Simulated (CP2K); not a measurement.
**AlBH6 (H2Al(BH4)): AM1**

What is the vertical singlet–triplet gap of AlBH6 (H2Al(BH4)) at AM1? 

The calculation is run with CP2K 2026.2.

## Step 1: The structure to begin with

AlBH6 has 8 atoms, charge 0, and is taken as a singlet. Geometry: a GFN2-xTB relaxation, a rough one for these elements and not checked as a minimum.

Bond lengths: Al1–B3 2.216 Å, H2–B3 1.302 Å, B3–H4 1.300 Å, Al1–H5 1.552 Å, Al1–H6 1.552 Å, B3–H7 1.178 Å, B3–H8 1.177 Å. Some angles: Al1–B3–H2 52.2°, Al1–B3–H4 52.4°, Al1–B3–H7 119.0°, Al1–B3–H8 121.0°, B3–Al1–H5 123.7°, B3–Al1–H6 122.9°, H2–B3–H4 104.6°, H2–B3–H7 107.7°, H2–B3–H8 107.8°, H4–B3–H7 107.8°.

## Step 2: Energy and gradient at AM1

Input file run.inp:

```
&GLOBAL
  PROJECT run
  RUN_TYPE ENERGY_FORCE
  PRINT_LEVEL MEDIUM
&END GLOBAL
&FORCE_EVAL
  METHOD QS
  &DFT
    CHARGE 0
    MULTIPLICITY 1
    # Quickstep
    &QS
      METHOD AM1
      EPS_DEFAULT 1.0E-10
      &SE
        &COULOMB
          CUTOFF [angstrom] 50
          RC_RANGE [angstrom] 0
        &END COULOMB
        &EXCHANGE
          CUTOFF [angstrom] 50
          RC_RANGE [angstrom] 0
        &END EXCHANGE
      &END SE
    &END QS
    &POISSON
      PERIODIC NONE
      POISSON_SOLVER ANALYTIC
    &END POISSON
    &SCF
      SCF_GUESS ATOMIC
      EPS_SCF 1.0E-06
      MAX_SCF 100
      ADDED_MOS 2
      &DIAGONALIZATION
        ALGORITHM STANDARD
      &END DIAGONALIZATION
      &MIXING
        METHOD DIRECT_P_MIXING
        ALPHA 0.4
      &END MIXING
    &END SCF
    # extra output
    &PRINT
      &MOMENTS
        PERIODIC F
        REFERENCE COM
        MAX_MOMENT 1
      &END MOMENTS
      &MO ON
        ENERGIES T
        OCCUPATION_NUMBERS T
        NDIGITS 6
        &EACH
          QS_SCF 0
        &END EACH
        ADD_LAST NUMERIC
      &END MO
      &HIRSHFELD OFF
      &END HIRSHFELD
    &END PRINT
  &END DFT
  &SUBSYS
    # vacuum box
    &CELL
      ABC [angstrom] 16.3 14.6 15.1
      PERIODIC NONE
    &END CELL
    &COORD
      Al     7.468690     6.910695     7.228210
      H      8.437850     8.370295     7.212340
      B      9.195430     7.926985     8.173800
      H      8.728420     6.743385     8.440070
      H      7.586780     5.992685     5.982120
      H      6.015830     7.048355     7.756660
      H      9.010980     8.607315     9.117880
      H     10.284170     7.799045     7.744350
    &END COORD
  &END SUBSYS
  # extra output
  &PRINT
    &FORCES ON
    &END FORCES
  &END PRINT
&END FORCE_EVAL
```

Launch:

```console
$ OMP_NUM_THREADS=1 cp2k.psmp run.inp > run.out
```

Log:

```text
CP2K| version string:                                       CP2K version 2026.2
[...]
 GLOBAL| Method name                                                        CP2K
[...]
 GLOBAL| Run type                                                   ENERGY_FORCE
[...]
                             - Atoms:                                          8
[...]
                             - Spherical basis functions:                     14
[...]
 Number of electrons:                                                         12
[...]
     1 P_Mix/Diag. 0.40E+00    0.0     0.68917499        -4.2678491185 -4.27E+00
[...]
    15 DIIS/Diag.  0.19E-06    0.0     0.00000071        -7.3788507582 -7.29E-12
  *** SCF run converged in    15 steps ***
  Core-core repulsion energy [eV]:                            364.47701585646183
  Core Hamiltonian energy [eV]:                              -258.45129743657407
  Two-electron integral energy [eV]:                         -613.62891764291373
  Electronic energy [eV]:                                    -565.26575625803093
  Total energy [eV]:                                         -200.78874040156913
  Atomic reference energy [eV]:                               201.40430113237551
  Heat of formation [kcal/mol]:                                14.19516880087958
[...]
 SE_DIPOLE| Moment [Debye]          0.49919510       0.31293986       0.29892155
 SE_DIPOLE| Derivative [a.u.]       0.00000000       0.00000000       0.00000000
 ENERGY| Total FORCE_EVAL ( QS ) energy [hartree]             -7.378850758198789
 FORCES| Atomic forces [hartree/bohr]
 FORCES|   Atom     x               y               z               |f|
 FORCES|      1 -6.10671442E-03 -3.92538124E-03 -3.46922237E-03   8.04587365E-03
 FORCES|      2 -1.36051176E-02 -1.33658793E-02 -4.13480189E-03   1.95151875E-02
 FORCES|      3 -3.76691173E-03 -1.38955260E-03 -1.32690361E-03   4.22861131E-03
 FORCES|      4 -1.56044197E-02 -3.86160625E-03 -1.16556996E-02   1.98561137E-02
 FORCES|      5  4.38010519E-03  1.85854047E-02  2.36544905E-02   3.03996301E-02
 FORCES|      6  2.98988985E-02  1.44382200E-03 -5.19914840E-03   3.03819008E-02
 FORCES|      7 -4.46560523E-03  5.71598703E-03  8.58820663E-03   1.12415048E-02
 FORCES|      8  9.26976504E-03 -3.20279430E-03 -6.45692126E-03   1.17421577E-02
 FORCES| Sum    -1.11022302E-16 -7.28583860E-17 -4.85722573E-17
 FORCES| Total atomic force                                       1.41398586E-16
[...]
```

Run time: 1.4 s. Hardware: 1 thread of Intel Xeon Platinum 8259CL at 2.50GHz (Skylake/Cascade Lake), shared host; peak memory 0.19 GiB.

## Step 3: The triplet at the same level

Input file qs.inp:

```
&global
 project qs
 run_type ENERGY_FORCE
 print_level MEDIUM
&end global
&force_eval
 method Quickstep
 &dft
  charge 0
  multiplicity 3
  lsd T
  # Quickstep
  &qs
   method AM1
   eps_default 1.0E-10
   &se
    &coulomb
     cutoff [angstrom] 50
     rc_range [angstrom] 0
    &end coulomb
    &exchange
     cutoff [angstrom] 50
     rc_range [angstrom] 0
    &end exchange
   &end se
  &end qs
  &poisson
   periodic NONE
   poisson_solver ANALYTIC
  &end poisson
  # self-consistent field
  &scf
   scf_guess ATOMIC
   eps_scf 1.0E-06
   max_scf 150
   &diagonalization
    algorithm STANDARD
   &end diagonalization
   &mixing
    method DIRECT_P_MIXING
    alpha 0.4
   &end mixing
  &end scf
  &print
   &moments
    periodic F
    reference COM
    max_moment 1
   &end moments
   &mo ON
    energies T
    occupation_numbers T
    ndigits 6
    &each
     qs_scf 0
    &end each
    add_last NUMERIC
   &end mo
   &hirshfeld OFF
   &end hirshfeld
  &end print
 &end dft
 &subsys
  &cell
   abc [angstrom] 16.3 14.6 15.1
   periodic NONE
  &end cell
  &coord
   Al     7.468690     6.910695     7.228210
   H      8.437850     8.370295     7.212340
   B      9.195430     7.926985     8.173800
   H      8.728420     6.743385     8.440070
   H      7.586780     5.992685     5.982120
   H      6.015830     7.048355     7.756660
   H      9.010980     8.607315     9.117880
   H     10.284170     7.799045     7.744350
  &end coord
 &end subsys
 # extra output
 &print
  &forces ON
  &end forces
 &end print
&end force_eval
```

Launch:

```console
$ OMP_NUM_THREADS=1 cp2k.psmp -i qs.inp > qs.out 2>&1
```

Log:

```text
CP2K| version string:                                       CP2K version 2026.2
[...]
 GLOBAL| Method name                                                        CP2K
[...]
 GLOBAL| Run type                                                   ENERGY_FORCE
[...]
                             - Atoms:                                          8
[...]
                             - Spherical basis functions:                     14
[...]
 Number of electrons:                                                          7
[...]
     1 P_Mix/Diag. 0.40E+00    0.0     0.55847905        -4.2678491185 -4.27E+00
[...]
    50 DIIS/Diag.  0.30E-05    0.0     0.00000090        -7.2264399386 -8.16E-11
  *** SCF run converged in    50 steps ***
  Core-core repulsion energy [eV]:                            364.47701585646183
  Core Hamiltonian energy [eV]:                              -255.41769204281204
  Two-electron integral energy [eV]:                         -611.40150979809528
  Electronic energy [eV]:                                    -561.11844694185970
  Total energy [eV]:                                         -196.64143108539781
  Atomic reference energy [eV]:                               201.40430113237551
  Heat of formation [kcal/mol]:                               109.83440123760725
[...]
 SE_DIPOLE| Moment [Debye]          1.96677396       1.15114881       1.09768042
 SE_DIPOLE| Derivative [a.u.]       0.00000000       0.00000000       0.00000000
 ENERGY| Total FORCE_EVAL ( QS ) energy [hartree]             -7.226439938617053
 FORCES| Atomic forces [hartree/bohr]
 FORCES|   Atom     x               y               z               |f|
 FORCES|      1  3.99282302E-02  2.25623938E-02  2.11671595E-02   5.05111257E-02
 FORCES|      2 -5.81834440E-03 -1.20636838E-02  1.98674121E-03   1.35400421E-02
 FORCES|      3 -1.14440403E-02 -6.51454771E-03 -6.15208348E-03   1.45345630E-02
 FORCES|      4 -8.78845172E-03  3.44665512E-03 -9.94465994E-03   1.37117678E-02
 FORCES|      5 -1.19957153E-02 -6.88715555E-03 -6.47019602E-03   1.52706756E-02
 FORCES|      6 -1.25545618E-02 -6.87824363E-03 -6.31851074E-03   1.56477102E-02
 FORCES|      7 -1.69618243E-03  7.59816174E-03  1.03786034E-02   1.29739934E-02
 FORCES|      8  1.23690657E-02 -1.26357993E-03 -4.64705396E-03   1.32734898E-02
 FORCES| Sum    -1.38777878E-17  3.29597460E-17 -1.31838984E-16
 FORCES| Total atomic force                                       1.36603278E-16
[...]
```

It took 1.6 s on 1 thread of Intel Xeon Platinum 8259CL at 2.50GHz (Skylake/Cascade Lake), shared host; peak memory 0.19 GiB.

## Step 4: Results

At AM1:

```
                                          quantity           value
                             singlet: total energy     -7.37885 Eh
                            singlet: dipole moment          0.66 D
                              singlet: HOMO energy       -11.04 eV
                              singlet: LUMO energy        -0.76 eV
                            singlet: HOMO–LUMO gap        10.28 eV
singlet: heat of formation at this unrelaxed shape   14.2 kcal/mol
                 singlet: largest force on an atom      1.563 eV/Å
                             triplet: total energy     -7.22644 Eh
                            triplet: dipole moment          2.53 D
       triplet: HOMO energy (highest over α and β)        -6.88 eV
triplet: heat of formation at this unrelaxed shape  109.8 kcal/mol
                 triplet: largest force on an atom      2.597 eV/Å
  vertical energy of the triplet above the singlet        4.147 eV
```

In words: At this shape the triplet lies 4.15 eV (96 kcal/mol) above the singlet. The largest force (singlet) is 1.56 eV/Å: the shape isn't a stationary point for this species at this level.
